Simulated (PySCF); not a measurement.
Gas-phase reaction: t-C2H2Cl2 + C2H2 (acetylene) + H2 = 2 C2H3Cl

Computed with PySCF and rigid-rotor harmonic-oscillator thermochemistry at 1 bar. † marks an energy on the PBE0/def2-TZVP geometry and frequencies; other levels use their own. 6-31G* has spherical d functions here. All species are closed-shell singlets. B3LYP is the form with VWN-RPA correlation.

```csv
level,"ΔH°(298 K), kJ"
B3LYP/6-31G*,-211
HF/def2-TZVP†,___
M06-2X/def2-TZVP†,___
PBE/def2-TZVP†,-202
PBE0/def2-QZVP†,-214
LDA/def2-TZVP†,___
```

Fill in the missing entries.


- HF/def2-TZVP†, ΔH°(298 K), kJ: -196
- M06-2X/def2-TZVP†, ΔH°(298 K), kJ: -189
- LDA/def2-TZVP†, ΔH°(298 K), kJ: -234
